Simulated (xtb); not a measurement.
Intended: CH₂Cl₂, triplet, at the geometry of the source list (a higher spin typed on purpose: for a closed-shell molecule this is an excited state), xtb with GFN2-xTB.

The xtb input:
```
$ xtb mol.xyz --gfn 2 --chrg 0 --uhf 2 --json

# file mol.xyz
5

Cl   -1,44920000    0.86250000   -0.04120000
C    -0.00220000   -0.15550000    0.00900000
Cl    1.47330000    0.81980000   -0.05570000
H    -0.00570000   -0.71150000    0.94580000
H    -0.01620000   -0.81530000   -0.85780000
```

Output, abridged:

```
   ID    Z sym.   atoms
    1   17 Cl     1, 3
    2    6 C      2
    3    1 H      4, 5

           -------------------------------------------------
          |                Calculation Setup                |
           -------------------------------------------------

           -------------------------------------------------
          |                 G F N 2 - x T B                 |
           -------------------------------------------------

          ...................................................
          :                      SETUP                      :
          :.................................................:
          :  # basis functions                  26          :
          :  # atomic orbitals                  24          :
          :  # shells                           10          :
          :  # electrons                        20          :
          :  max. iterations                   250          :
          :  Hamiltonian                  GFN2-xTB          :
          :  restarted?                      false          :
          :  GBSA solvation                  false          :
          :  PC potential                    false          :
          :  electronic temp.          300.0000000     K    :
          :  accuracy                    1.0000000          :
          :  -> integral cutoff          0.2500000E+02      :
          :  -> integral neglect         0.1000000E-07      :
          :  -> SCF convergence          0.1000000E-05 Eh   :
          :  -> wf. convergence          0.1000000E-03 e    :
          :  Broyden damping             0.4000000          :
          :  net charge                          0          :
          :  unpaired electrons                  2          :
          ...................................................

 iter      E             dE          RMSdq      gap      omega  full diag
   1    -11.9283309 -0.119283E+02  0.602E+00    1.94       0.0  T
   2    -11.9798420 -0.515111E-01  0.693E+00    1.21       1.0  T
   3    -12.0134392 -0.335972E-01  0.507E+00    1.56       1.0  T
   4    -12.0196479 -0.620869E-02  0.298E+00    1.59       1.0  T
   5    -12.0205691 -0.921230E-03  0.231E+00    1.88       1.0  T
   6    -12.0254171 -0.484797E-02  0.103E+00    1.82       1.0  T
   7    -12.0260210 -0.603921E-03  0.756E-01    1.77       1.0  T
   8    -12.0265846 -0.563567E-03  0.459E-01    1.80       1.0  T
   9    -12.0268146 -0.229975E-03  0.119E-01    1.84       1.0  T
[...]
         :: total energy             -11.934105235514 Eh    ::
[...]
       ...                                ...                  ...
        24                          0.8724571              23.7408
      -------------------------------------------------------------
                  HL-Gap            0.0677568 Eh            1.8438 eV
             Fermi-level           -0.2952033 Eh           -8.0329 eV

     #   Z          covCN         q      C6AA      α(0)
     1  17 Cl       1.651     0.024    98.496    15.184
     2   6 C        3.631     0.050    20.118     6.457
     3  17 Cl       1.622    -0.117   102.835    15.515
     4   1 H        0.937     0.021     2.714     2.576
     5   1 H        0.936     0.021     2.715     2.576

 Mol. C6AA /au·bohr⁶  :        774.690869
 Mol. C8AA /au·bohr⁸  :      27266.518536
 Mol. α(0) /au        :         42.307617

Wiberg/Mayer (AO) data.
largest (>0.10) Wiberg bond orders for each atom

 ---------------------------------------------------------------------------
     #   Z sym  total        # sym  WBO       # sym  WBO       # sym  WBO
 ---------------------------------------------------------------------------
     1  17 Cl   1.581 --     2 C    1.143     3 Cl   0.399
     2   6 C    3.707 --     1 Cl   1.143     4 H    0.955     5 H    0.955
                             3 Cl   0.655
     3  17 Cl   1.068 --     2 C    0.655     1 Cl   0.399
     4   1 H    0.982 --     2 C    0.955
     5   1 H    0.982 --     2 C    0.955
 ---------------------------------------------------------------------------

Topologies differ in total number of bonds
Writing topology from bond orders to xtbtopo.mol

molecular dipole:
                 x           y           z       tot (Debye)
 q only:       -0.373      -0.217       0.015
   full:       -0.786      -1.205       0.073       3.661
molecular quadrupole (traceless):
                xx          xy          yy          xz          yz          zz
 q only:       -0.819      -0.869       0.226       0.058       0.026       0.593
  q+dip:       -4.648      -1.570      -1.123       0.155       0.401       5.772
   full:       -3.584      -1.967      -0.849       0.161       0.312       4.434

           -------------------------------------------------
          | TOTAL ENERGY              -11.934105235514 Eh   |
          | GRADIENT NORM               0.437613850762 Eh/α |
          | HOMO-LUMO GAP               1.843757290048 eV   |
           -------------------------------------------------

normal termination of xtb
```

**Question.** Why isn't this the intended calculation, and what should change?

**Answer.** A coordinate of atom 1 has a decimal comma. The run ends without an error, but with the wrong result: -11.93411 Eh against -12.01932 Eh for the correct input (53.47 kcal/mol). Signs: gap 1.84 eV in place of 1.30 eV; gradient norm 0.438 Eh/bohr in place of 0.129 Eh/bohr. Mend: use a decimal point.
```diff
-Cl   -1,44920000    0.86250000   -0.04120000
+Cl    -1.44920000     0.86250000    -0.04120000
```
